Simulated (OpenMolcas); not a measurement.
# triplet BNH4, step by step, part 2 of 2

OpenMolcas 26.06. The steps go on from the part before.

**5. A single-point energy at SC-NEVPT2(2,2)/STO-3G (run 4)**

Contents of mol.xyz:

```xyz
6

B     -0.128200    -0.679600    -0.025600
N      0.146100     0.677400     0.010800
H      0.225800    -1.368000     0.887500
H     -0.712000    -1.128700    -0.969200
H     -0.121600     1.313700    -0.720800
H      0.632000     1.121400     0.771300
```

Contents of step4.inp:

```
&GATEWAY
 BASLIB
 $CurrDir
 COORD
 mol.xyz
 BASIS
 STO-3G
 GROUP
 NoSym

&SEWARD

&RASSCF
 FILEORB
 $CurrDir/step2.RasOrb
 SPIN
 3
 NACTEL
 2 0 0
 INACTIVE
 7
 RAS2
 2
 ORBLISTING
 Nothing
 ORBAPPEAR
 Compact

&CASPT2
 SC-NEVPT2
 FROZEN
 2
```

The basis set STO-3G is read from a file made from the Basis Set Exchange's data (not shown).

Launch:

```console
export MOLCAS_MEM=1860
pymolcas step4.inp > step4.log
```

The program printed:

```text
--- Start Module: gateway ---

                                              &GATEWAY

                       available to each process: 1.9 GB of memory, 1 thread

 Basis Set     1 Label: B.STO-3G
 Basis set is read from library:.
 basistype.tbl is not found

 Basis Set     2 Label: N.STO-3G
 Basis set is read from library:.
 basistype.tbl is not found

 Basis Set     3 Label: H.STO-3G
 Basis set is read from library:.
 basistype.tbl is not found

++    Symmetry information:
      ---------------------

                    Character Table for C1

                             E
                    a        1  x, y, xy, Rz, z, xz, Ry, yz, Rx, I
--

++    Basis set information:
      ----------------------

      Basis set label: B.STO-3G.........

      Electronic valence basis set:
      ------------------
      Associated Effective Charge   5.000000 au
      Associated Actual Charge      5.000000 au
      Nuclear Model: Point charge

      Shell  nPrim  nBasis  Cartesian Spherical Contaminant
         s       6       2        X
         p       3       1        X

      Basis set label: N.STO-3G.........

      Electronic valence basis set:
      ------------------
      Associated Effective Charge   7.000000 au
      Associated Actual Charge      7.000000 au
      Nuclear Model: Point charge

      Shell  nPrim  nBasis  Cartesian Spherical Contaminant
         s       6       2        X
         p       3       1        X

      Basis set label: H.STO-3G.........

      Electronic valence basis set:
      ------------------
      Associated Effective Charge   1.000000 au
      Associated Actual Charge      1.000000 au
      Nuclear Model: Point charge

      Shell  nPrim  nBasis  Cartesian Spherical Contaminant
         s       3       1        X
--

++    Molecular structure info:
      -------------------------

                    ************************************************
                    **** Cartesian Coordinates / bohr, angstrom ****
                    ************************************************

     Center  Label                x              y              z                     x              y              z
        1      B1              -0.242263      -1.284258      -0.048377             -0.128200      -0.679600      -0.025600
        2      N2               0.276089       1.280100       0.020409              0.146100       0.677400       0.010800
        3      H3               0.426700      -2.585145       1.677132              0.225800      -1.368000       0.887500
        4      H4              -1.345485      -2.132934      -1.831523             -0.712000      -1.128700      -0.969200
        5      H5              -0.229791       2.482533      -1.362115             -0.121600       1.313700      -0.720800
        6      H6               1.194307       2.119139       1.457546              0.632000       1.121400       0.771300

                    ***************************************
                    *    InterNuclear Distances / bohr    *
                    ***************************************

               1 B1            2 N2            3 H3            4 H4            5 H5            6 H6
    1 B1       0.000000
    2 N2       2.617127        0.000000
    3 H3       2.262123        4.208033        0.000000
    4 H4       2.262069        4.208082        3.956740        0.000000
    5 H5       3.989333        1.900824        5.945533        4.771546        0.000000
    6 H6       3.989316        1.900650        4.771554        5.945472        3.179716        0.000000

                    *******************************************
                    *    InterNuclear Distances / angstrom    *
                    *******************************************

               1 B1            2 N2            3 H3            4 H4            5 H5            6 H6
    1 B1       0.000000
    2 N2       1.384924        0.000000
    3 H3       1.197064        2.226795        0.000000
    4 H4       1.197036        2.226821        2.093817        0.000000
    5 H5       2.111064        1.005873        3.146241        2.524994        0.000000
    6 H6       2.111055        1.005781        2.524998        3.146208        1.682633        0.000000

                    **************************************
                    *    Valence Bond Angles / degree    *
                    **************************************
                          Atom centers                 Phi
                      2 N2       1 B1       3 H3       119.00
                      2 N2       1 B1       4 H4       119.01
                      3 H3       1 B1       4 H4       121.99
                      1 B1       2 N2       5 H5       123.23
                      1 B1       2 N2       6 H6       123.24
                      5 H5       2 N2       6 H6       113.53

           ***************************************************************
           *              Valence Dihedral Angles / degree               *
           ***************************************************************
                    Atom centers                       Phi1     Phi2     Theta
           3 H3       1 B1       2 N2       5 H5        119.00   123.23   180.00
           3 H3       1 B1       2 N2       6 H6        119.00   123.24    -0.01
           4 H4       1 B1       2 N2       5 H5        119.01   123.23     0.01
           4 H4       1 B1       2 N2       6 H6        119.01   123.24   180.00
--

            Nuclear Potential Energy             32.31609304 au

--- Stop Module: gateway /rc=_RC_ALL_IS_WELL_ ---

--- Start Module: seward ---

                                              &SEWARD

[... 45 lines left out ...]
      Nuclear repulsion energy =   32.31609304
[... 67 lines left out ...]
                                         RASSCF iterations: Energy and convergence statistics
[... 8 lines left out ...]
      Convergence after  4 iterations
[... 7 lines left out ...]
      Note: transformation to natural orbitals
[... 2 lines left out ...]
      printout of CI-coefficients larger than  0.05 for root  1
      energy=     -80.210361
      conf/sym  11     Coeff  Weight
             1  uu   1.00000 1.00000

      Natural orbitals and occupation numbers for root  1
      sym 1:   1.000000   1.000000

      ************************************************************************************************************************
      *                                                    Final results                                                     *
      ************************************************************************************************************************

++    Final optimization conditions:
      ------------------------------

      Average CI energy                             -80.21036108
      RASSCF energy for state  1                    -80.21036108
      Super-CI energy                                -0.00000000
      RASSCF energy change                           -0.00000000
      Max change in MO coefficients              -3.490E-08
      Max non-diagonal density matrix element    -3.253E-08
      Maximum BLB matrix element                  5.582E-08
      (orbital pair   5,  10 in symmetry   1)
      Norm of electronic gradient            9.200E-08
--

      Final state energy(ies):
      ------------------------

::    RASSCF root number  1 Total energy:    -80.21036108
      Von Neumann Entropy (Root   1) =  1.00000

      Mulliken population analysis for root number:  1
      -----------------------------------------------

++    Molecular charges:
      ------------------

      Mulliken charges per centre
      ---------------------------

                B1      N2      H3      H4      H5      H6
      Total    5.0784  7.1887  1.1392  1.1391  0.7273  0.7273

      N-E     -0.0784 -0.1887 -0.1392 -0.1391  0.2727  0.2727

      Total electronic charge=   16.000000

      Total            charge=   -0.000000
--

      Expectation values of various properties for root number:  1
      -----------------------------------------------------------

++    Molecular properties:
      ---------------------

      Charge (e):
                      =   -0.0000
      Dipole Moment (debye):
      Origin of the operator (angstrom)=    0.0227    0.0669   -0.0056
                   X=  1.2033E+00               Y=  5.9544E+00               Z=  1.5954E-01           Total=  6.0769E+00
      Quadrupole Moment (debye*angstrom):
      Origin of the operator (angstrom)=    0.0227    0.0669   -0.0056
                  XX= -1.2950E+01              XY= -7.0713E-02              XZ=  3.2504E-01              YY= -1.3239E+01
                  YZ= -8.6913E-02              ZZ= -1.2463E+01
      In traceless form (debye*angstrom)
                  XX= -9.8457E-02              XY= -1.0607E-01              XZ=  4.8756E-01              YY= -5.3259E-01
                  YZ= -1.3037E-01              ZZ=  6.3105E-01
--

      Mulliken spin population analysis for root number:  1
      ---------------------------------------------------

++    Molecular charges:
      ------------------

      Mulliken spin population per centre
      ---------------------------

                B1      N2      H3      H4      H5      H6
      Total    1.0000  1.0000  0.0000  0.0000  0.0000  0.0000

      Total electronic spin=    2.000000
--

      Average orbitals are written to the RASORB file
      Natural orbitals for root   1 are written to the RASORB.1 file
      Spin density orbitals for root   1 are written to the SPDORB.1 file

--- Stop Module: rasscf /rc=_RC_ALL_IS_WELL_ ---

--- Start Module: caspt2 ---

                                              &CASPT2

                       available to each process: 1.9 GB of memory, 1 thread

 ###############################################################################
 ###    WARNING: User changed nr of frozen orbitals.                         ###
 ###############################################################################

++    Wave function specifications:
      -----------------------------

      Number of closed shell electrons          10
      Number of electrons in active shells       2
      Max number of holes in RAS1 space          0
      Max number of electrons in RAS3 space      0
      Number of inactive orbitals                5
      Number of active orbitals                  2
      Number of secondary orbitals               5
      Spin quantum number                      1.0
      State symmetry                             1
      Number of CSFs                             1
      Number of CASSCF root(s) available         1
      NEVPT2 state passed to geometry opt.       1
      A file JOBMIX will be created
      This is a high spin open shell RHF reference function
--

++    Orbital specifications:
      -----------------------

      Symmetry species                           1
                                                 a
      Frozen orbitals                            2
      Inactive orbitals                          5
      Active orbitals                            2
      Secondary orbitals                         5
      Deleted orbitals                           0
      Number of basis functions                 14
--

++    NEVPT2 specifications:
      ----------------------

      Type of calculation                        SS-NEVPT2
      Internal contraction for energies          partially and strongly contracted
                                                 (PC-NEVPT2 and SC-NEVPT2)
      Denominator threshold for SC-NEVPT2        1.00E-09
      Fock operator                              state-specific
      0th-order Hamiltonian                      DYALL
      IPEA shift                                 0.00
      Real shift                                 0.00
      Imaginary shift                            0.00
      The input orbitals will be transformed to quasi-canonical
--

--------------------------------------------------------------------------------
 Estimated memory requirements:
  POLY3 :                   250042
  RHS:                      250724
  SIGMA :                   250800
  PRPCTL:                        0
 Available workspace:    232491961

++ NEVPT2 computation for group   1

********************************************************************************
 Multi-State initialization phase begins for group   1
--------------------------------------------------------------------------------
********************************************************************************
 Compute H0 matrices for state    1
--------------------------------------------------------------------------------
--------------------------------------------------------------------------------
 H0 matrices have been computed.

********************************************************************************
  NEVPT2 EQUATION SOLUTION
--------------------------------------------------------------------------------
 ###############################################################################
 ###    Location: AixRd                                                      ###
 ###    File: LUCIEX                                                         ###
 ###    Premature abort while reading buffer from disk                       ###
 ###    End of file reached                                                  ###
 ###############################################################################

--- Stop Module: caspt2 /rc=-6 ---

.########################.
.# Non-zero return code #.
.########################.

    Timing: Wall=1.60 User=1.21 System=0.31
```

Run time: 1.8 s. Hardware: 1 thread of Intel Xeon Platinum 8488C (Sapphire Rapids), shared host; peak memory 0.37 GiB.

The job broke off with an error.

**6. A single-point energy at MRCI(2,2)/STO-3G (run 5)**

mol.xyz is that of step 5.

Contents of step5.inp:

```
&GATEWAY
 BasLib
 $CurrDir
 Coord
 mol.xyz
 Basis
 STO-3G
 Group
 NoSym

&SEWARD

&RASSCF
 FileOrb
 $CurrDir/step2.RasOrb
 Spin
 3
 Nactel
 2 0 0
 Inactive
 7
 Ras2
 2
 OrbListing
 Nothing
 OrbAppear
 Compact

&MOTRA
 LumOrb
 Frozen
 2

&GUGA
 Electrons
 12
 Spin
 3
 Inactive
 5
 Active
 2
 CIAll
 1

&MRCI
 SDCI
```

The basis set STO-3G is read from a file made from the Basis Set Exchange's data (not shown).

Launch:

```console
export MOLCAS_MEM=1860
pymolcas step5.inp > step5.log
```

The program printed, shortened:

```text
--- Start Module: gateway ---
[...]
--- Stop Module: gateway /rc=_RC_ALL_IS_WELL_ ---
[...]
      Basis functions           14
[...]
      Number of active orbitals                  2
[...]
      Spin quantum number                      1.0
[...]
      Active orbitals                            2
[...]
      Number of CSFs                             1
[...]
      Number of root(s) required                 1
[...]
      Convergence after  4 iterations
[...]
      printout of CI-coefficients larger than  0.05 for root  1
      energy=     -80.210361
      conf/sym  11     Coeff  Weight
             1  uu   1.00000 1.00000
      Natural orbitals and occupation numbers for root  1
      sym 1:   1.000000   1.000000
      ************************************************************************************************************************
      *                                                    Final results                                                     *
[...]
::    RASSCF root number  1 Total energy:    -80.21036108
[...]
      Dipole Moment (debye):
      Origin of the operator (angstrom)=    0.0227    0.0669   -0.0056
                   X=  1.2033E+00               Y=  5.9544E+00               Z=  1.5954E-01           Total=  6.0769E+00
      Quadrupole Moment (debye*angstrom):
[...]
      *** WARNING: Default frozen orbitals is overwritten by user input.
      *** Default values:   2
[...]
--- Start Module: guga ---
[...]
--- Stop Module: guga /rc=_RC_ALL_IS_WELL_ ---
--- Start Module: mrci ---
[...]
       (But an ACPF correction will be computed)
       USE THE DEFAULT ACPF G-VALUE GFAC=  0.16666666666666666
[...]
                      CI ENERGY:   -80.30565194
[...]
                ACPF CORRECTION:    -0.00462464
[...]
      Total electronic charge=   16.000000
      Total            charge=   -0.000000
[...]
     ACPF CORRECTION:     -0.00462464
[...]
  CI State   1     Total energy:    -80.30565194     QDav:     -0.00560396     QACPF:     -0.00462464
[...]
--- Stop Module: mrci /rc=_RC_ALL_IS_WELL_ ---
[...]
```

Run time: 1.8 s. Hardware: 1 thread of Intel Xeon Platinum 8488C (Sapphire Rapids), shared host; peak memory 0.37 GiB.

**7. Outcome**

This closing draws on all 2 parts.

```
                                                 quantity                value
                          run 1, UHF/STO-3G: total energy         -80.21695 Eh
                         run 1, UHF/STO-3G: dipole moment               6.06 D
    run 1, UHF/STO-3G: HOMO energy (highest over α and β)             -2.49 eV
     run 1, UHF/STO-3G: LUMO energy (lowest over α and β)              3.18 eV
                                  run 1, UHF/STO-3G: ⟨S²⟩                2.021
                  run 2, CASSCF(2,2)/STO-3G: total energy         -80.21036 Eh
run 2, CASSCF(2,2)/STO-3G: dipole moment (CASSCF density)               6.08 D
                  run 3, CASPT2(2,2)/STO-3G: total energy         -80.27832 Eh
run 3, CASPT2(2,2)/STO-3G: dipole moment (CASSCF density)               6.08 D
                    run 5, MRCI(2,2)/STO-3G: total energy         -80.30565 Eh
  run 5, MRCI(2,2)/STO-3G: dipole moment (CASSCF density)               6.08 D
                             run 4, SC-NEVPT2(2,2)/STO-3G  no result (crashed)
```

Mulliken charges (run 2, CASSCF(2,2)/STO-3G) run from -0.19 on N2 to +0.27 on H5. Mulliken charges (run 3, CASPT2(2,2)/STO-3G) of the CASSCF density run from -0.19 on N2 to +0.27 on H5; they depend strongly on the basis. 1 of the 5 runs did not end normally.
